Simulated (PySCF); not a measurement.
**CClF (SMILES F[C]Cl) at UCCSD(T)/STO-6G**

Aim: the vertical triplet–singlet gap of CClF at UCCSD(T)/STO-6G, from 2 runs. The job is set up through a Python script.

The calculation is run with PySCF 2.14.0.

18 further runs of the same task are left out: 6 that didn't finish, 12 set aside as unsound or not needed.

## 1. The structure to begin with

The species is CClF (3 atoms), meant as a triplet with charge 0. As SMILES, `F[C]Cl`. The coordinates come from a GFN2-xTB relaxation.

Bond lengths: F1–C2 1.332 Å, C2–Cl3 1.644 Å. Angles: F1–C2–Cl3 123.8°.

## 2. The energy at UCCSD(T)/STO-6G

The input, input.py:

```python
from pyscf import gto, scf, cc

mol = gto.Mole()
mol.atom = '''
F     -0.998630     0.639490    -0.473520
C     -0.216580    -0.392190    -0.160770
Cl     1.215200    -0.247300     0.634290
'''
mol.basis = 'sto-6g'
mol.max_memory = 1860
mol.charge = 0
mol.spin = 2
mol.verbose = 4
mol.build()

mf = scf.UHF(mol)
mf.conv_tol = 1e-10
mf.kernel()
if not mf.converged:
    mf = mf.newton().run(mf.mo_coeff, mf.mo_occ)

mycc = cc.CCSD(mf, frozen=7)
mycc.kernel()
e_t = mycc.ccsd_t()
e_tot = mycc.e_tot + e_t
print('E = %.10f Eh' % e_tot)
```

Command:

```console
$ OMP_NUM_THREADS=1 python input.py
```

What it wrote:

```text
PySCF version 2.14.0

[INPUT] num. atoms = 3
[INPUT] num. electrons = 32
[INPUT] charge = 0
[INPUT] spin (= nelec alpha-beta = 2S) = 2
[INPUT] symmetry False subgroup None
[INPUT] Mole.unit = angstrom
[INPUT] Symbol           X                Y                Z      unit          X                Y                Z       unit  Magmom
[INPUT]  1 F     -0.998630000000   0.639490000000  -0.473520000000 AA   -1.887137199774   1.208460959398  -0.894823114504 Bohr   0.0
[INPUT]  2 C     -0.216580000000  -0.392190000000  -0.160770000000 AA   -0.409276884058  -0.741131688793  -0.303811269046 Bohr   0.0
[INPUT]  3 Cl     1.215200000000  -0.247300000000   0.634290000000 AA    2.296395186571  -0.467329270605   1.198634383550 Bohr   0.0

nuclear repulsion = 85.0755005712929
number of shells = 11
number of NR pGTOs = 114
number of NR cGTOs = 19
basis = sto-6g
ecp = {}

******** <class 'pyscf.scf.uhf.UHF'> ********
method = UHF
initial guess = minao
damping factor = 0
level_shift factor = 0
DIIS = <class 'pyscf.scf.diis.CDIIS'>
diis_start_cycle = 1
diis_space = 8
diis_damp = 0
SCF conv_tol = 1e-10
SCF conv_tol_grad = None
SCF max_cycles = 50
direct_scf = True
direct_scf_tol = 1e-13
number electrons alpha = 17  beta = 15
Set gradient conv threshold to 1e-05
init E= -594.650763778898
[... the frontier-level lines of each cycle are left out ...]


cycle= 1 E= -594.540367373995  delta_E= 0.11  |g|= 0.246  |ddm|= 1.93
cycle= 2 E= -594.592545549283  delta_E= -0.0522  |g|= 0.0796  |ddm|= 0.463
cycle= 3 E= -594.600247182584  delta_E= -0.0077  |g|= 0.0385  |ddm|= 0.145
cycle= 4 E= -594.603730831138  delta_E= -0.00348  |g|= 0.0148  |ddm|= 0.152
cycle= 5 E= -594.604291911426  delta_E= -0.000561  |g|= 0.00541  |ddm|= 0.066
cycle= 6 E= -594.604362431877  delta_E= -7.05e-05  |g|= 0.00141  |ddm|= 0.0264
cycle= 7 E= -594.604366484452  delta_E= -4.05e-06  |g|= 0.000484  |ddm|= 0.00483
cycle= 8 E= -594.604367029193  delta_E= -5.45e-07  |g|= 0.000152  |ddm|= 0.00187
cycle= 9 E= -594.604367082579  delta_E= -5.34e-08  |g|= 4.75e-05  |ddm|= 0.000619
cycle= 10 E= -594.604367087667  delta_E= -5.09e-09  |g|= 9.13e-06  |ddm|= 0.00021
cycle= 11 E= -594.604367087848  delta_E= -1.8e-10  |g|= 2.37e-06  |ddm|= 3.98e-05
cycle= 12 E= -594.604367087859  delta_E= -1.18e-11  |g|= 7.07e-07  |ddm|= 9.41e-06
Extra cycle  E= -594.604367087859  delta_E= 2.27e-13  |g|= 3.98e-07  |ddm|= 1.38e-06
converged SCF energy = -594.604367087859  <S^2> = 2.0087774  2S+1 = 3.0058459

******** <class 'pyscf.cc.uccsd.UCCSD'> ********
CC2 = 0
CCSD nocc = (np.int64(10), np.int64(8)), nmo = (12, 12)
frozen orbitals 7
max_cycle = 50
direct = 0
conv_tol = 1e-07
conv_tol_normt = 1e-06
diis_space = 6
diis_start_cycle = 0
diis_start_energy_diff = 1e+09
Init t2, MP2 energy = -0.0516837098864636
Init E_corr(UCCSD) = -0.0516837098866161
cycle = 1  E_corr(UCCSD) = -0.060296157084738  dE = -0.0086124472  norm(t1,t2) = 0.0627152
cycle = 2  E_corr(UCCSD) = -0.0649269607023538  dE = -0.00463080362  norm(t1,t2) = 0.0245475
cycle = 3  E_corr(UCCSD) = -0.0674371134248519  dE = -0.00251015272  norm(t1,t2) = 0.014381
cycle = 4  E_corr(UCCSD) = -0.0681158224001744  dE = -0.000678708975  norm(t1,t2) = 0.00487758
cycle = 5  E_corr(UCCSD) = -0.0680567871069931  dE = 5.90352932e-05  norm(t1,t2) = 0.00231129
cycle = 6  E_corr(UCCSD) = -0.0680944607511819  dE = -3.76736442e-05  norm(t1,t2) = 0.00065571
cycle = 7  E_corr(UCCSD) = -0.0680905353494617  dE = 3.92540172e-06  norm(t1,t2) = 0.000272339
cycle = 8  E_corr(UCCSD) = -0.0680900591911556  dE = 4.76158306e-07  norm(t1,t2) = 0.000112039
cycle = 9  E_corr(UCCSD) = -0.0680886515059094  dE = 1.40768525e-06  norm(t1,t2) = 4.56862e-05
cycle = 10  E_corr(UCCSD) = -0.0680889219735872  dE = -2.70467678e-07  norm(t1,t2) = 1.51016e-05
cycle = 11  E_corr(UCCSD) = -0.0680889013951446  dE = 2.05784426e-08  norm(t1,t2) = 6.69444e-06
cycle = 12  E_corr(UCCSD) = -0.0680887984065811  dE = 1.02988564e-07  norm(t1,t2) = 2.5508e-06
cycle = 13  E_corr(UCCSD) = -0.0680887383674739  dE = 6.00391072e-08  norm(t1,t2) = 1.31846e-06
cycle = 14  E_corr(UCCSD) = -0.0680887016220041  dE = 3.67454698e-08  norm(t1,t2) = 6.11724e-07
UCCSD converged
E(UCCSD) = -594.6724557894812  E_corr = -0.06808870162200412
UCCSD(T) correction = -0.00265124094825878
E = -594.6751070304 Eh
```

It took 1.1 s on 1 thread of Arm Neoverse V1, shared host; peak memory 0.1 GiB.

## 3. The singlet

The input, calc.py:

```python
from pyscf import gto, scf, cc

molecule = gto.Mole()
molecule.atom = '''
F     -1.887137     1.208461    -0.894823
C     -0.409277    -0.741132    -0.303811
Cl     2.296395    -0.467329     1.198634
'''
molecule.max_memory = 1860
molecule.verbose = 3
molecule.unit = 'bohr'
molecule.basis = 'sto-6g'
molecule.charge = 0
molecule.build()

mf = scf.RHF(molecule)
mf.conv_tol = 1e-10
mf.kernel()
if not mf.converged:
    mf = mf.newton().run(mf.mo_coeff, mf.mo_occ)

mycc = cc.CCSD(mf, frozen=7)
mycc.kernel()
e_t = mycc.ccsd_t()
e_tot = mycc.e_tot + e_t
print('Final energy', e_tot)
```

Command:

```console
$ OMP_NUM_THREADS=1 python calc.py
```

What it wrote:

```text
converged SCF energy = -594.582930648894
E(CCSD) = -594.6811622641712  E_corr = -0.09823161527712665
CCSD(T) correction = -0.00664010191814002
Final energy -594.6878023660894
```

Run time: 1.1 s. Hardware: 1 thread of Arm Neoverse V1, shared host; peak memory 0.1 GiB.

## 4. Outcome

Level: UCCSD(T)/STO-6G, 7 core orbitals frozen.

```
                                                           quantity          value
                                              triplet: total energy  -594.67511 Eh
                      triplet: dipole moment (Hartree–Fock density)         0.89 D
triplet: HOMO energy (Hartree–Fock orbitals) (highest over α and β)       -8.60 eV
 triplet: LUMO energy (Hartree–Fock orbitals) (lowest over α and β)        5.62 eV
               triplet: correlation energy (7 core orbitals frozen)      -70.7 mEh
                                            triplet: (T) correction      -2.65 mEh
                         triplet: ⟨S²⟩ of the reference determinant          2.009
                                             triplet: T1 diagnostic          0.015
                                              singlet: total energy  -594.68780 Eh
                      singlet: dipole moment (Hartree–Fock density)         1.14 D
                       singlet: HOMO energy (Hartree–Fock orbitals)       -8.30 eV
                       singlet: LUMO energy (Hartree–Fock orbitals)        5.23 eV
                     singlet: HOMO–LUMO gap (Hartree–Fock orbitals)       13.53 eV
               singlet: correlation energy (7 core orbitals frozen)     -104.9 mEh
                                            singlet: (T) correction      -6.64 mEh
                                             singlet: T1 diagnostic          0.021
                   vertical energy of the singlet above the triplet      -0.345 eV
```

What this shows: At this shape the singlet lies 0.35 eV (33.3 kJ/mol) below the triplet. In a minimal basis such a difference can be off by several eV, whatever the method. Mulliken charges (triplet) of the mean-field density run from -0.10 on F1 to +0.18 on C2. The triples (triplet) make up 3.7 % of the correlation energy. The T1 diagnostic (singlet) of 0.021 is above the customary mark for such species, so a single reference may not serve. Mulliken charges (singlet) of the mean-field density run from -0.10 on F1 to +0.18 on C2.
